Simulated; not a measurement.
A run for the program: R-wB97X-V/def2-TZVPPD on NH3 (SMILES N) with ghost functions, monomers drawn apart or pushed together. Files ending in .json are basis or fitting sets from the Basis Set Exchange.

Input:
```yaml
crystal:
  periodic: [false, false, false]
  atoms:
    - {symbol: N, position_ang: [-0.13655326, 0.08426573, 2.56007614]}
    - {symbol: H, position_ang: [-1.02180984, 0.38792627, 2.94922246]}
    - {symbol: H, position_ang: [0.07979399, -0.82302335, 2.95732086]}
    - {symbol: H, position_ang: [0.57579275, 0.73391524, 2.87406748]}
basis:
  gaussian:
    orbitals: def2-TZVPPD.json
    ghost_atoms:
      - {symbol: O, position_ang: [0.27258377, -0.06742873, -0.14027759]}
      - {symbol: H, position_ang: [0.04932037, -0.00882838, 0.80924720]}
      - {symbol: H, position_ang: [-0.56640305, -0.01017166, -0.60626815]}
hamiltonian:
  xc: {name: wB97X-V}
scf: {lower_state_search: off}
```

The log:

```
WARN dft: RAYON_NUM_THREADS=2 ignored (pool sized by the plan → 2); use --threads N
Functional definition: wB97X-V
these checks for a lower state are left out or cut short: stability, starts, cluster_reference, orbital_swaps, neighbouring_geometries, increment
integrals: 0.06 GiB planned
642 factors; their error is unknown
integrals: 0.09 GiB planned
220 factors; integrals over basis functions are off by at most 3.7e-5 eV
mean field: 0.61 GiB planned
mean field evaluation 1: about -1535.8236 eV, gradient 4.3e1 eV
mean field evaluation 2: about -1536.3233 eV, gradient 3.9e1 eV
mean field evaluation 4: about -1539.1886 eV, gradient 2.4e-1 eV
mean field evaluation 8: about -1539.1875 eV, gradient 2.7e-2 eV
mean field -1539.18749350 eV, -56.5640970873 hartree, gradient 3.9e-6 eV, S^2 0.000000; 0 other end points of the search recorded, 0 dependent functions left out
reference -1539.18749173 eV, -56.5640970223 hartree; 5, 5 occupied and 157, 157 virtual orbitals, 642 factors
Total energy: -1539.18749173 eV, -56.5640970223 hartree
Checks for a lower state left out: stability, starts, cluster_reference, orbital_swaps, neighbouring_geometries, increment
```

The run converged.

Cost: very roughly 3 core-seconds.
